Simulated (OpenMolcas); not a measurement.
# AlH (SMILES [AlH]): a chain of runs

Wanted: the energy (HF/3-21G), then the energy (FCI/3-21G) of AlH. 

The results are computed with OpenMolcas 26.06.

1 further run of the same task is left out (set aside as unsound or not needed).

## (1) Starting point

AlH: 2 atoms, total charge 0, spin state singlet. SMILES: `[AlH]`. The Al1–H2 distance was set to 2.081 Å, away from the relaxed value.

Bond lengths: Al1–H2 2.081 Å.

## (2) The energy at HF/3-21G (run 1)

The input, geom.xyz:

```xyz
2

Al     0.000000     0.000000    -0.441790
H      0.000000     0.000000     1.639110
```

The input, step1.inp:

```
* AlH Hartree-Fock

&GATEWAY
 BASLIB
 $CurrDir
 COORD
 geom.xyz
 BASIS
 3-21G
 GROUP
 NoSym

&SEWARD

&SCF
 PRORBITALS
 1 1
```

The basis set 3-21G is read from a file made from the Basis Set Exchange's data (not shown).

Launch:

```console
$ export MOLCAS_MEM=1860
$ pymolcas step1.inp > step1.log
```

The program printed:

```text
--- Start Module: gateway ---

                                              &GATEWAY

                       available to each process: 1.9 GB of memory, 1 thread

 Basis Set     1 Label: AL.3-21G
 Basis set is read from library:.
 basistype.tbl is not found

 Basis Set     2 Label: H.3-21G
 Basis set is read from library:.
 basistype.tbl is not found

++    Symmetry information:
      ---------------------

                    Character Table for C1

                             E
                    a        1  x, y, xy, Rz, z, xz, Ry, yz, Rx, I
--

++    Basis set information:
      ----------------------

      Basis set label: AL.3-21G.........

      Electronic valence basis set:
      ------------------
      Associated Effective Charge  13.000000 au
      Associated Actual Charge     13.000000 au
      Nuclear Model: Point charge

      Shell  nPrim  nBasis  Cartesian Spherical Contaminant
         s       9       4        X
         p       6       3        X

      Basis set label: H.3-21G.........

      Electronic valence basis set:
      ------------------
      Associated Effective Charge   1.000000 au
      Associated Actual Charge      1.000000 au
      Nuclear Model: Point charge

      Shell  nPrim  nBasis  Cartesian Spherical Contaminant
         s       3       2        X
--

++    Molecular structure info:
      -------------------------

                    ************************************************
                    **** Cartesian Coordinates / bohr, angstrom ****
                    ************************************************

     Center  Label                x              y              z                     x              y              z
        1      AL1              0.000000       0.000000      -0.834862              0.000000       0.000000      -0.441790
        2      H2               0.000000       0.000000       3.097469              0.000000       0.000000       1.639110
--

            Nuclear Potential Energy              3.30592712 au

--- Stop Module: gateway /rc=_RC_ALL_IS_WELL_ ---

--- Start Module: seward ---

                                              &SEWARD

                       available to each process: 1.9 GB of memory, 1 thread

               SEWARD will generate:
                  Multipole Moment integrals up to order  2
                  Kinetic Energy integrals
                  Nuclear Attraction integrals (point charge)
                  One-Electron Hamiltonian integrals
                  Velocity integrals
                  Orbital angular momentum around (  0.0000   0.0000  -0.6933 )
                  Velocity quadrupole around (  0.0000   0.0000  -0.6933 )
                  Two-Electron Repulsion integrals

                   Integrals are discarded if absolute value <: 1.00E-14
                   Integral cutoff threshold is set to       <: 1.00E-16

            Nuclear Potential Energy              3.30592712 au

      Basis set specifications :
      Symmetry species         a
      Basis functions           15

--- Stop Module: seward /rc=_RC_ALL_IS_WELL_ ---

--- Start Module: scf ---

                                                &SCF

                       available to each process: 1.9 GB of memory, 1 thread

++    Input section:
      --------------

      Header of the integral files:

      Cartesian coordinates in angstrom:
      -----------------------------------------------------
      No.  Label        X            Y            Z
      -----------------------------------------------------
       1   AL1        0.00000000   0.00000000  -0.44179000
       2   H2         0.00000000   0.00000000   1.63911000
      -----------------------------------------------------
      Nuclear repulsion energy =    3.30592712
--

++    Orbital specifications:
      -----------------------

      Symmetry species               1
                                     a
      Frozen orbitals                0
      Occupied orbitals              7
      Secondary orbitals             8
      Deleted orbitals               0
      Total number of orbitals      15
      Number of basis functions     15
--

      Molecular charge                           0.000

++    Optimization specifications:
      ----------------------------

      SCF Algorithm: Conventional
      Minimized density differences are used
      Number of density matrices in core                 5
      Maximum number of NDDO SCF iterations            400
      Maximum number of HF SCF iterations              400
      Threshold for SCF energy change             1.00E-09
      Threshold for density matrix                1.00E-04
      Threshold for Fock matrix                   1.50E-04
      Threshold for linear dependence             1.00E-09
      Threshold at which DIIS is turned on        1.50E-01
      Maximum depth in the DIIS procedure                5
      Maximum depth in the BFGS Hessian update          30
      Threshold at which QNR/C2DIIS is turned on  7.50E-02
      Threshold for Norm(delta) (QNR/C2DIIS)      1.00E-03
      All orbitals punched on: SCFORB
--

      Input vectors read from INPORB
      Orbital file label: *Guess orbitals

++ Convergence information
                                   SCF        iterations: Energy and convergence statistics

Iter     Tot. SCF        One-elec.       Two-elec.     Energy      Max Dij or  Max Fij      DNorm      TNorm      AccCon     Time
         Energy          Energy          Energy        Change      Delta Norm                                                in Sec.
   1  -241.036435851  -342.290435370    97.948072402   0.00E+00    3.36E-01*   1.17E-01*    5.19E+00   4.54E+01   None         0.
   2  -241.102316344  -342.359135401    97.950891941  -6.59E-02*   2.45E-02*   7.94E-03*    6.05E-01   4.54E+01   EDIIS        0.
   3  -241.103017222  -342.277804975    97.868860637  -7.01E-04*   3.87E-03*   3.66E-03*    1.06E-01   4.54E+01   c2DIIS       0.
   4  -241.103088098  -342.263872802    97.854857587  -7.09E-05*   1.12E-03*   5.05E-04*    1.43E-02   4.54E+01   QNRc2DIIS    0.
   5  -241.103090203  -342.263015829    97.853998509  -2.10E-06*   6.98E-04    2.02E-04*    1.77E-03   4.54E+01   QNRc2DIIS    0.
   6  -241.103090566  -342.262451062    97.853433379  -3.63E-07*   1.89E-05    8.89E-06     2.87E-04   4.54E+01   QNRc2DIIS    0.
   7  -241.103090567  -342.262436953    97.853419270  -3.89E-10    1.56E-06    6.59E-07     1.69E-05   4.54E+01   QNRc2DIIS    0.

       Convergence after   7 Iterations
--

 *****************************************************************************************************************************
 *                                             SCF/KS-DFT Program, Final results                                             *
 *                                                       Final Results                                                       *
 *****************************************************************************************************************************

::    Total SCF energy                               -241.1030905665
      One-electron energy                            -342.2624369531
      Two-electron energy                              97.8534192699
      Nuclear repulsion energy                          3.3059271167
      Kinetic energy (interpolated)                   240.7708465991
      Virial theorem                                    1.0013799178
      Total spin, S(S+1)                                0.0000000000
      Total spin, S                                     0.0000000000
      Max non-diagonal density matrix element           0.0000016671
      Max non-diagonal Fock matrix element              0.0000000872

      All orbitals with orbital energies smaller than  E(LUMO)+0.5 are printed

++    Molecular orbitals:
      -------------------

      Title: SCF orbitals

      Molecular orbitals for symmetry species 1: a

          Orbital            1         2         3         4         5         6         7         8         9        10
          Energy          -58.0862   -4.8908   -3.1892   -3.1892   -3.1868   -0.4487   -0.2869    0.0232    0.0232    0.1487
          Occ. No.          2.0000    2.0000    2.0000    2.0000    2.0000    2.0000    2.0000    0.0000    0.0000    0.0000

          Orbital           11        12        13        14
          Energy            0.2955    0.3632    0.3662    0.3662
          Occ. No.          0.0000    0.0000    0.0000    0.0000

--

++    Molecular charges:
      ------------------

      Mulliken charges per centre and basis function type
      ---------------------------------------------------

                AL1     H2
      1s       5.8962  1.2966
      2px      2.0000  0.0000
      2pz      2.8072  0.0000
      2py      2.0000  0.0000
      Total   12.7034  1.2966

      N-E      0.2966 -0.2966

      Total electronic charge=   14.000000

      Total            charge=   -0.000000
--

++    Molecular properties:
      ---------------------

      Charge (e):
                      =   -0.0000
      Dipole Moment (debye):
      Origin of the operator (angstrom)=    0.0000    0.0000   -0.3669
                   X= -6.0676E-16               Y=  2.3580E-15               Z= -1.1488E+00           Total=  1.1488E+00
      Quadrupole Moment (debye*angstrom):
      Origin of the operator (angstrom)=    0.0000    0.0000   -0.3669
                  XX= -1.2597E+01              XY= -4.2387E-16              XZ=  9.2213E-18              YY= -1.2597E+01
                  YZ= -6.5961E-17              ZZ= -2.4150E+01
      In traceless form (debye*angstrom)
                  XX=  5.7765E+00              XY= -6.3581E-16              XZ=  1.3832E-17              YY=  5.7765E+00
                  YZ= -9.8941E-17              ZZ= -1.1553E+01
--

--- Stop Module: scf /rc=_RC_ALL_IS_WELL_ ---

.##################.
.# Happy landing! #.
.##################.

    Timing: Wall=1.88 User=1.37 System=0.47
```

Wall time 2.1 s (1 thread of AMD EPYC 7R43 (Zen 3), shared host); peak memory 0.37 GiB.

[end of part 1 of 2]
